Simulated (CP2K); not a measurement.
**[NO2]+ (SMILES O=[N+]=O): PBE/DZVP-MOLOPT-SR-GTH (core potential)**

What is the vertical singlet–triplet gap of [NO2]+ at PBE/DZVP-MOLOPT-SR-GTH (core potential)? 

The results are computed with CP2K 2026.2.

1 further run of the same task is left out (it didn't finish).

## Step 1: Starting point

The species is [NO2]+ (3 atoms), meant as a singlet with charge +1. SMILES: `O=[N+]=O`. The shape is that of a PBE0-D4/def2-TZVP optimisation.

Bond lengths: O1–N2 1.110 Å, N2–O3 1.110 Å. Angles: O1–N2–O3 180.0°.

## Step 2: The energy at PBE/DZVP-MOLOPT-SR-GTH (core potential)

calc.inp

```
&GLOBAL
   PROJECT calc
   RUN_TYPE ENERGY
   PRINT_LEVEL MEDIUM
&END

&FORCE_EVAL
   METHOD QUICKSTEP
   &DFT
      BASIS_SET_FILE_NAME BASIS_MOLOPT
      POTENTIAL_FILE_NAME GTH_POTENTIALS
      CHARGE 1
      ! Quickstep
      &QS
         METHOD GPW
         EPS_DEFAULT 1.0E-10
      &END
      &MGRID
         CUTOFF 400
         REL_CUTOFF 50
         NGRIDS 4
      &END
      ! isolated system
      &POISSON
         PERIODIC NONE
         POISSON_SOLVER MULTIPOLE
      &END
      ! SCF settings
      &SCF
         SCF_GUESS ATOMIC
         EPS_SCF 1.0E-06
         MAX_SCF 40
         &OT
            MINIMIZER CG
            PRECONDITIONER FULL_ALL
         &END
         &OUTER_SCF
            EPS_SCF 1.0E-06
            MAX_SCF 8
         &END
      &END
      ! exchange and correlation
      &XC
         &XC_FUNCTIONAL PBE
         &END
      &END
      &PRINT
         &MOMENTS
            PERIODIC F
            REFERENCE COM
            MAX_MOMENT 1
         &END
         &MO_CUBES
            NLUMO 1
            NHOMO -1
            WRITE_CUBE F
         &END
         &HIRSHFELD OFF
         &END
      &END
   &END
   &SUBSYS
      ! vacuum box
      &CELL
         ABC 8.1 8.9 7.4
         PERIODIC NONE
      &END
      &COORD
         O      3.477015     5.377015     3.490420
         N      4.049985     4.449985     3.700000
         O      4.622985     3.522985     3.909580
      &END
      &KIND O
         BASIS_SET DZVP-MOLOPT-SR-GTH-q6
         POTENTIAL GTH-PBE-q6
      &END
      &KIND N
         BASIS_SET DZVP-MOLOPT-SR-GTH-q5
         POTENTIAL GTH-PBE-q5
      &END
   &END
&END
```

Command:

```bash
$ OMP_NUM_THREADS=1 cp2k.psmp calc.inp > calc.out
```

What it wrote:

```text
CP2K| version string:                                       CP2K version 2026.2
[...]
 GLOBAL| Method name                                                        CP2K
[...]
 GLOBAL| Run type                                                         ENERGY
[...]
 DFT| Spin restricted Kohn-Sham (RKS) calculation                            RKS
 DFT| Multiplicity                                                             1
[...]
 DFT| Charge                                                                   1
[...]
 FUNCTIONAL| PBE:
 QS| Method:                                                                 GPW
[...]
 QS| Density cutoff [a.u.]:                                                200.0
[...]
 QS| Relative density cutoff [a.u.]:                                        25.0
[...]
                             - Atoms:                                          3
[...]
                             - Spherical basis functions:                     39
[...]
 Number of electrons:                                                         16
[...]
     1 OT CG       0.15E+00    0.6     0.28043240       -39.5422081944 -3.95E+01
[...]
    29 OT CG       0.64E-01    0.6     0.00000065       -41.5191637399 -1.76E-11
  *** SCF run converged in    29 steps ***
[...]
  Overlap energy of the core charge distribution:               0.00000062024955
  Self energy of the core charge distribution:               -107.90303299774314
  Core Hamiltonian energy:                                     30.34190737547680
  Hartree energy:                                              45.12583778048646
  Exchange-correlation energy:                                 -9.08387651841771
  Total energy:                                               -41.51916373994802
[...]
                     Mulliken Population Analysis
 #  Atom  Element  Kind  Atomic population                           Net charge
       1     O        1          5.629707                              0.370293
       2     N        2          4.740606                              0.259394
       3     O        1          5.629687                              0.370313
 # Total charge                             16.000000                  1.000000
[...]
  Dipole moment [Debye]
    X= -0.1176812E-03 Y= -0.1175574E-03 Z= -0.1843428E-05  Total=      0.0001663
[...]
 HOMO - LUMO gap [eV] :    7.604157
 ENERGY| Total FORCE_EVAL ( QS ) energy [hartree]            -41.519163739948020
[...]
```

It took 29 s on 1 thread of Arm Neoverse V1, shared host; peak memory 0.47 GiB.

## Step 3: The triplet, same level

mol.inp

```
&GLOBAL
    PROJECT_NAME mol
    RUN_TYPE ENERGY
    PRINT_LEVEL MEDIUM
&END

&FORCE_EVAL
    METHOD QS
    &DFT
        BASIS_SET_FILE_NAME BASIS_MOLOPT
        POTENTIAL_FILE_NAME GTH_POTENTIALS
        CHARGE 1
        MULTIPLICITY 3
        UKS T
        &QS
            METHOD GPW
            EPS_DEFAULT 1.0E-10
        &END
        # real-space grids
        &MGRID
            CUTOFF 400
            REL_CUTOFF 50
            NGRIDS 4
        &END
        # no periodic images
        &POISSON
            PERIODIC NONE
            POISSON_SOLVER MULTIPOLE
        &END
        &SCF
            SCF_GUESS ATOMIC
            EPS_SCF 1.0E-06
            MAX_SCF 40
            &OT
                MINIMIZER DIIS
                PRECONDITIONER FULL_ALL
            &END
            &OUTER_SCF
                EPS_SCF 1.0E-06
                MAX_SCF 10
            &END
        &END
        # exchange and correlation
        &XC
            &XC_FUNCTIONAL PBE
            &END
        &END
        &PRINT
            &MOMENTS
                PERIODIC F
                REFERENCE COM
                MAX_MOMENT 1
            &END
            &MO_CUBES
                NLUMO 5
                NHOMO -1
                WRITE_CUBE F
            &END
            &HIRSHFELD OFF
            &END
        &END
    &END
    &SUBSYS
        # box in angstrom
        &CELL
            ABC 8.1 8.9 7.4
            PERIODIC NONE
        &END
        &COORD
            O      3.477015     5.377015     3.490420
            N      4.049985     4.449985     3.700000
            O      4.622985     3.522985     3.909580
        &END
        &KIND O
            BASIS_SET DZVP-MOLOPT-SR-GTH-q6
            POTENTIAL GTH-PBE-q6
        &END
        &KIND N
            BASIS_SET DZVP-MOLOPT-SR-GTH-q5
            POTENTIAL GTH-PBE-q5
        &END
    &END
&END
```

Command:

```bash
$ OMP_NUM_THREADS=1 cp2k.psmp mol.inp > mol.out
```

What it wrote:

```text
CP2K| version string:                                       CP2K version 2026.2
[...]
 GLOBAL| Method name                                                        CP2K
[...]
 GLOBAL| Run type                                                         ENERGY
[...]
 DFT| Spin unrestricted (spin-polarized) Kohn-Sham calculation               UKS
 DFT| Multiplicity                                                             3
[...]
 DFT| Charge                                                                   1
[...]
 FUNCTIONAL| PBE:
 QS| Method:                                                                 GPW
[...]
 QS| Density cutoff [a.u.]:                                                200.0
[...]
 QS| Relative density cutoff [a.u.]:                                        25.0
[...]
                             - Atoms:                                          3
[...]
                             - Spherical basis functions:                     39
[...]
 Number of electrons:                                                          9
[...]
     1 OT DIIS     0.15E+00    1.0     0.14311461       -39.4892045948 -3.95E+01
[...]
    36 OT DIIS     0.15E+00    1.0     0.00000095       -41.2866165252 -8.64E-10
  *** SCF run converged in    36 steps ***
[...]
  Overlap energy of the core charge distribution:               0.00000062024955
  Self energy of the core charge distribution:               -107.90303299774314
  Core Hamiltonian energy:                                     30.96879572132713
  Hartree energy:                                              44.81914150002383
  Exchange-correlation energy:                                 -9.17152136903054
  Total energy:                                               -41.28661652517317
[...]
                     Mulliken Population Analysis
 #  Atom  Element  Kind  Atomic population (alpha,beta) Net charge  Spin moment
       1     O        1         3.167758     2.407765     0.424477     0.759993
       2     N        2         2.664497     2.184469     0.151034     0.480029
       3     O        1         3.167745     2.407766     0.424488     0.759979
 # Total charge and spin        9.000000     7.000000     1.000000     2.000000
[...]
  Dipole moment [Debye]
    X= -0.7034895E-04 Y= -0.2638556E-04 Z= -0.1264045E-04  Total=      0.0000762
[...]
 HOMO - LUMO gap [eV] :    1.513470
 ENERGY| Total FORCE_EVAL ( QS ) energy [hartree]            -41.286616525173166
[...]
```

Wall time 39 s (1 thread of Arm Neoverse V1, shared host); peak memory 0.58 GiB.

## Step 4: What came out

Level: PBE/DZVP-MOLOPT-SR-GTH (core potential).

| quantity | value |
| --- | --- |
| singlet: total energy | -41.51916 Eh |
| singlet: HOMO energy | -19.60 eV |
| singlet: LUMO energy | -11.99 eV |
| singlet: HOMO–LUMO gap | 7.60 eV |
| triplet: total energy | -41.28662 Eh |
| triplet: HOMO energy (highest over α and β) | -12.86 eV |
| triplet: ⟨S²⟩ | 2.004 |
| vertical energy of the triplet above the singlet | 6.328 eV |

At this shape the triplet lies 6.33 eV (146 kcal/mol) above the singlet.
